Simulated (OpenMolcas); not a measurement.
# One shape, several levels: BH3 (borane)

We compute a comparison of 3 runs (B2PLYP/3-21G, B3LYP/3-21G, UB3LYP/3-21G) of BH3 (borane). 

The calculation is run with OpenMolcas 26.06.

1 further run of the same task is left out (set aside as unsound or not needed).

## 1. Starting point

BH3: 4 atoms, total charge 0, spin state singlet. SMILES: `B`. The B1–H3 distance was set to 1.492 Å, away from the relaxed value.

Bond lengths: B1–H2 1.193 Å, B1–H4 1.193 Å. Angles: H2–B1–H4 120.0°. A long bond or contact: B1–H3 1.492 Å.

## 2. A single-point energy at B2PLYP/3-21G (run 1)

File input.xyz:

```xyz
4

B      0.086433     0.274107    -0.017126
H      1.054733     0.670907     0.556774
H     -0.276200    -1.171800     0.043000
H     -0.591867     1.034107    -0.638926
```

File test.inp:

```
* BH3 Kohn-Sham DFT
>>> EXPORT MOLCAS_PRINT=2

&GATEWAY
 BasLib=$CurrDir
 Coord=input.xyz
 Basis=3-21G
 Group=NoSym

&SEWARD
 GridInput
 Grid=UltraFine
 End of Grid

&SCF
 KSDFT=B2PLYP_SCF
 Thresholds=1e-10 1e-07 1e-07 1e-05
 PrOrbitals=1 1

&MBPT2
 Frozen=1
```

The basis set 3-21G is read from a file made from the Basis Set Exchange's data (not shown).

On the command line:

```sh
export MOLCAS_MEM=1860
pymolcas test.inp > test.log
```

Output:

```text
--- Start Module: gateway ---
[...]
--- Stop Module: gateway /rc=_RC_ALL_IS_WELL_ ---
[...]
      Basis functions           15
[...]
--- Start Module: scf ---
[...]
       Convergence after   8 Iterations
[...]
::    Total KS-DFT energy                             -26.3552120233
[...]
      Total spin, S                                     0.0000000000
[...]
      Total electronic charge=    8.000000
      Total            charge=   -0.000000
[...]
      Dipole Moment (debye):
      Origin of the operator (angstrom)=    0.0812    0.2533   -0.0162
                   X=  9.6550E-02               Y=  3.8467E-01               Z= -1.6154E-02           Total=  3.9693E-01
      Quadrupole Moment (debye*angstrom):
[...]
--- Stop Module: scf /rc=_RC_ALL_IS_WELL_ ---
[...]
--- Start Module: mbpt2 ---
[...]
 ###    WARNING: MP2 implementation intended for RHF references only         ###
 ###############################################################################
MBPT2 WARNING: Reference function according to RunFile:KS-DFT
I'll assume you know what you're doing and continue
WARNING!
Default frozen orbitals as non valence orbitals is overwritten by user input.
Default values:   1
[...]
       Reference weight ( Cref**2 )         =        0.95968
::    Total MBPT2 energy                              -26.4275496177
[...]
      Total MBPT2 calculations                           0.03      0.04
--- Stop Module: mbpt2 /rc=_RC_ALL_IS_WELL_ ---
[...]
```

It took 3.3 s on 1 thread of Arm Neoverse V1, shared host; peak memory 0.37 GiB.

## 3. The energy at B3LYP/3-21G (run 2)

input.xyz is that of step 2.

File test.inp:

```
&GATEWAY
BasLib = $CurrDir
Coord = input.xyz
Basis = 3-21G
Group = NoSym
&SEWARD
GridInput
Grid=UltraFine
End of Grid
&SCF
KSDFT = B3LYP
Thresholds = 1e-10 1e-07 1e-07 1e-05
PrOrbitals = 1 1
```

The basis set 3-21G is read from a file made from the Basis Set Exchange's data (not shown).

On the command line:

```sh
export MOLCAS_MEM=1860
pymolcas test.inp > test.log
```

Output:

```text
--- Start Module: gateway ---
[...]
--- Stop Module: gateway /rc=_RC_ALL_IS_WELL_ ---
--- Start Module: seward ---
[...]
      Basis functions           15
--- Stop Module: seward /rc=_RC_ALL_IS_WELL_ ---
--- Start Module: scf ---
[...]
       Convergence after   9 Iterations
[...]
::    Total KS-DFT energy                             -26.4373166007
[...]
      Total spin, S                                     0.0000000000
[...]
      Total electronic charge=    8.000000
      Total            charge=   -0.000000
[...]
      Dipole Moment (debye):
      Origin of the operator (angstrom)=    0.0812    0.2533   -0.0162
                   X=  9.1511E-02               Y=  3.6462E-01               Z= -1.5305E-02           Total=  3.7624E-01
      Quadrupole Moment (debye*angstrom):
[...]
--- Stop Module: scf /rc=_RC_ALL_IS_WELL_ ---
[...]
```

Run time: 3.9 s. Hardware: 1 thread of Arm Neoverse V1, shared host; peak memory 0.37 GiB.

## 4. The energy at UB3LYP/3-21G (run 3)

input.xyz is that of step 3.

File test.inp:

```
* BH3 Kohn-Sham DFT
&GATEWAY
BasLib=$CurrDir
Coord=input.xyz
Basis=3-21G
Group=NoSym
&SEWARD
GridInput
Grid=UltraFine
End of Grid
&SCF
UHF
KSDFT=B3LYP
Thresholds=1e-10 1e-07 1e-07 1e-05
Scramble=0.25
PrOrbitals=1 1
```

The basis set 3-21G is read from a file made from the Basis Set Exchange's data (not shown).

On the command line:

```sh
export MOLCAS_MEM=1860
pymolcas test.inp > test.log
```

Output:

```text
--- Start Module: gateway ---
[...]
--- Stop Module: gateway /rc=_RC_ALL_IS_WELL_ ---
--- Start Module: seward ---
[...]
      Basis functions           15
--- Stop Module: seward /rc=_RC_ALL_IS_WELL_ ---
--- Start Module: scf ---
[...]
       Convergence after  14 Iterations
[...]
::    Total KS-DFT energy                             -26.4373166007
[...]
      Total spin, S                                    -0.0000000000
[...]
      Total electronic charge=    8.000000
      Total            charge=   -0.000000
[...]
      Dipole Moment (debye):
      Origin of the operator (angstrom)=    0.0812    0.2533   -0.0162
                   X=  9.1511E-02               Y=  3.6462E-01               Z= -1.5305E-02           Total=  3.7624E-01
      Quadrupole Moment (debye*angstrom):
[...]
--- Stop Module: scf /rc=_RC_ALL_IS_WELL_ ---
[...]
```

It took 6.3 s on 1 thread of Arm Neoverse V1, shared host; peak memory 0.37 GiB.

## 5. Overview of the runs

```
run         level  frozen core orbitals  scramble  energy (Eh)  dipole moment (D)  HOMO energy (eV)  LUMO energy (eV)  wall time
  1  B2PLYP/3-21G                     1         –   -26.374743               0.40            -10.31             -0.44      3.3 s
  2   B3LYP/3-21G                     –         –   -26.437317               0.38             -8.88             -2.16      3.9 s
  3  UB3LYP/3-21G                     –      0.25   -26.437317               0.38             -8.88             -2.16      6.3 s
```

## 6. Summary of results

```
            quantity         value
 run 3: total energy  -26.43732 Eh
run 3: dipole moment        0.38 D
  run 3: HOMO energy      -8.88 eV
  run 3: LUMO energy      -2.16 eV
run 3: HOMO–LUMO gap       6.72 eV
```

What this shows: The dipole moment (its size) runs from 0.38 D (B3LYP/3-21G) to 0.40 D (B2PLYP/3-21G). A double hybrid's value is that of its SCF part. The HOMO–LUMO gap runs from 6.72 eV (B3LYP/3-21G) to 9.87 eV (B2PLYP/3-21G). For B2PLYP the log adds the whole second-order term; the table takes 0.27 of it, as the functional is defined. Totals of different functionals can't be ranked against each other. All runs together took 14 s, the longest 6.3 s.
